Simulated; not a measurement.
FH$_{2}$SSi, SMILES `F[SiH2][S]` radical. The species carries charge 0 and has multiplicity 2.

(1) List the harmonic frequencies (cm⁻¹, unscaled) at PBE0-D4/def2-TZVP. (Estimate.)

(2) Is this a minimum?

(3) Give the ideal-gas thermochemistry at 298.15 K and 1 bar (rigid rotor, harmonic oscillator; point group Cs, symmetry number 1).

(4) And at 400, 500, 600, 800 and 1000 K?

(5) Rotational constants (cm⁻¹)?

## Answers

(1) Computed: 235, 414, 518, 690, 863, 890, 915, 2233, 2242.

(2) Yes, all 9 modes are real.

(3) Zero-point energy 53.8 kJ/mol; H(298) − E = 67.2 kJ/mol; entropy 289.2 J/(mol·K), of which translation 163.7, rotation 102.5, vibration 17.3, electronic 5.8; G(298) − E = -19.1 kJ/mol.

(4) 
```tsv
T (K)	H − E (kJ/mol)	S (J/mol/K)	G − E (kJ/mol)
400	74.0	308.8	-49.5
500	81.4	325.3	-81.3
600	89.4	340.0	-114.5
800	106.7	364.8	-185.1
1000	125.1	385.3	-260.2
```

(5) 0.7368, 0.13, 0.1152.

Wall times of runs on this molecule (5 atoms): PBE0-D4/def2-TZVP relaxation, 28 s; PBE0-D4/def2-TZVP vibrational analysis, 47 s. They ran on 2 threads (processor not recorded). The program was a development build.
